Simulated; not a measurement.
## Molecular dynamics of ClH6PSi

Input file:

```yaml
crystal:
  periodic: [false, false, false]
  atoms:
    - { symbol: Si, position_ang: [-0.22361, 0.08004, -0.045685] }
    - { symbol: Cl, position_ang: [0.199491, 0.495516, 2.377651] }
    - { symbol: H, position_ang: [1.039755, -0.698713, 0.054059] }
    - { symbol: H, position_ang: [-0.151044, 1.52591, -0.358082] }
    - { symbol: H, position_ang: [-0.920343, -0.591738, -1.203081] }
    - { symbol: P, position_ang: [-2.611759, -0.246518, 0.710511] }
    - { symbol: H, position_ang: [-2.526557, -1.6694, 0.738553] }
    - { symbol: H, position_ang: [-2.931007, -0.117991, 2.099755] }
    - { symbol: H, position_ang: [-1.164423, -0.089205, 1.558319] }
basis:
  gaussian: { orbitals: def2-SVP }
hamiltonian:
  xc: pbe0
  dispersion: d4
md:
  timestep: 0.5
  n_steps: 200
  ensemble: nve
  temperature: 300.0
  initial_velocities: maxwell_boltzmann
  seed: 2097
```

Run as:

```bash
$ dft run input.yaml --threads 2 --pin off --max-ram 3072MiB --backend cpu --events-out ev --progress --plain --runs-dir out
```

It starts at the highest image of a converged band. Of that band: The profile has 2 maxima (images 3, 6) with wells between them (image 5): this band takes more than one step, which may be the mechanism or a detour left from its start path. A structure lower than the first end lies on the path between it and the top, so the climb from that side starts below the end, which may itself be a saddle point or a shallow side well. Neighbouring images differ by up to 2.1 eV, so the band resolves the path poorly. A vibrational analysis at the climbing image gives one clearly imaginary mode, 912i cm⁻¹: a first-order saddle point.

Output, in part (step lines, the closing report, with atoms numbered from 0):

```
md step     0: t =     0.00 fs  T =   300.0 K  F+E_penalty+E_count = -29764.52245396 eV  E_kin = 0.271446 eV  conserved = -29764.25100796 eV  (23 SCF iters)
md step     1: t =     0.50 fs  T =   296.3 K  F+E_penalty+E_count = -29764.51908515 eV  E_kin = 0.268115 eV  conserved = -29764.25096994 eV  (23 SCF iters)
md step     2: t =     1.00 fs  T =   286.2 K  F+E_penalty+E_count = -29764.50987566 eV  E_kin = 0.258985 eV  conserved = -29764.25089088 eV  (23 SCF iters)
md step     3: t =     1.50 fs  T =   271.1 K  F+E_penalty+E_count = -29764.49604024 eV  E_kin = 0.245256 eV  conserved = -29764.25078469 eV  (23 SCF iters)
md step     4: t =     2.00 fs  T =   252.6 K  F+E_penalty+E_count = -29764.47922919 eV  E_kin = 0.228560 eV  conserved = -29764.25066881 eV  (23 SCF iters)
md step     5: t =     2.50 fs  T =   232.9 K  F+E_penalty+E_count = -29764.46125940 eV  E_kin = 0.210701 eV  conserved = -29764.25055876 eV  (24 SCF iters)
md step     6: t =     3.00 fs  T =   213.7 K  F+E_penalty+E_count = -29764.44386431 eV  E_kin = 0.193396 eV  conserved = -29764.25046793 eV  (24 SCF iters)
md step     7: t =     3.50 fs  T =   196.8 K  F+E_penalty+E_count = -29764.42848510 eV  E_kin = 0.178080 eV  conserved = -29764.25040507 eV  (24 SCF iters)
[... lines left out ...]
Total energy: -29765.75537151 eV, -1093.8713339493 hartree
Atom 0 at    -0.656993    -0.164735    -1.097846 Å, force    -1.328704     0.805109     1.041307 eV/Å
Atom 1 at     0.549929     0.739131     3.584911 Å, force    -0.522713    -0.152390     0.888114 eV/Å
Atom 2 at    -0.043579    -1.468214    -1.041039 Å, force     0.421971    -0.952639    -0.015696 eV/Å
Atom 3 at     0.340963     0.839403    -0.597073 Å, force    -0.140324    -0.006512    -0.026372 eV/Å
Atom 4 at    -0.996566     0.153841    -2.540130 Å, force    -0.140934    -0.029932     0.508107 eV/Å
Atom 5 at    -2.694040    -0.344762     0.344441 Å, force     0.495991     0.234147    -0.705980 eV/Å
Atom 6 at    -2.302885    -1.358344     1.257020 Å, force     0.391380    -0.464073    -0.294583 eV/Å
Atom 7 at    -2.494418     0.558524     1.437650 Å, force     0.345045     0.423966    -0.449868 eV/Å
Atom 8 at     1.121709     0.904832     2.479371 Å, force     0.478287     0.142325    -0.945029 eV/Å
Dipole moment:     0.318078     0.043172    -0.194883 e Å
```

The steps, from the saved trajectory:

```
time (fs)  T (K)  potential energy less start (eV)  conserved less start (meV/atom)
      0.0    300                             0.000                             0.00
      3.0    214                             0.079                             0.06
      6.0    165                             0.123                             0.05
      9.0    161                             0.126                             0.04
     12.0    194                             0.097                             0.07
     15.0    320                            -0.018                            -0.01
     18.0    365                            -0.058                             0.09
     21.0    583                            -0.256                             0.00
     24.0    720                            -0.379                             0.03
     27.0    907                            -0.549                             0.03
     30.0   1104                            -0.727                             0.04
     33.0   1286                            -0.893                            -0.02
     36.0   1416                            -1.009                             0.07
     39.0   1689                            -1.257                            -0.05
     42.0   1757                            -1.317                             0.09
     45.0   1868                            -1.419                            -0.07
     48.0   1718                            -1.282                             0.08
     51.0   1772                            -1.332                            -0.03
     54.0   1744                            -1.306                             0.06
     57.0   1755                            -1.317                             0.02
     60.0   1803                            -1.360                             0.02
     63.0   1843                            -1.396                            -0.01
     66.0   1840                            -1.393                             0.03
     69.0   1822                            -1.377                             0.01
     72.0   1821                            -1.376                             0.07
     75.0   2003                            -1.541                            -0.02
     78.0   2026                            -1.562                            -0.01
     81.0   1955                            -1.497                             0.05
     84.0   1964                            -1.505                            -0.01
     87.0   1900                            -1.447                             0.08
     90.0   1904                            -1.452                            -0.06
     93.0   1702                            -1.268                             0.07
     96.0   1699                            -1.266                            -0.01
     99.0   1666                            -1.235                             0.07
```

All steps were run. The conserved energy stayed within 0.11 meV per atom of its start (net change 0.059 meV per atom), so the integration is sound. The kinetic energy rose, since the run started high on the potential surface and went downhill. It ends in pieces (ClH + H5PSi), so much of that is their flight and rotation, not heat. A run of 0.1 ps of so small a system gives no equilibrium averages. The orbitals stay closed-shell, which can raise the energy where a bond breaks towards radicals; this wasn't checked here.

Between its relaxed ends the band would form Si1–P6, Cl2–H9 and break Si1–Cl2, P6–H9. These pairs go: Si1–P6 2.53 → 2.50 Å, Cl2–H9 1.70 → 1.26 Å, Si1–Cl2 2.49 → 4.92 Å, P6–H9 1.68 → 4.55 Å. In the last frame they stand as after the step (other bonds may differ from the relaxed reactants and products). It ends as ClH + H5PSi. Pairs count as bonded within 1.25 times the sum of covalent radii (0.12 Å more for H–H).

Last frame:

```xyz
9
Properties=species:S:1:pos:R:3
Si -0.657 -0.165 -1.098
Cl 0.550 0.739 3.585
H -0.044 -1.468 -1.041
H 0.341 0.839 -0.597
H -0.997 0.154 -2.540
P -2.694 -0.345 0.344
H -2.303 -1.358 1.257
H -2.494 0.558 1.438
H 1.122 0.905 2.479
```

Run time: 5.1 min on 2 threads of Arm Neoverse V1, on a shared host, peak memory 0.17 GiB.
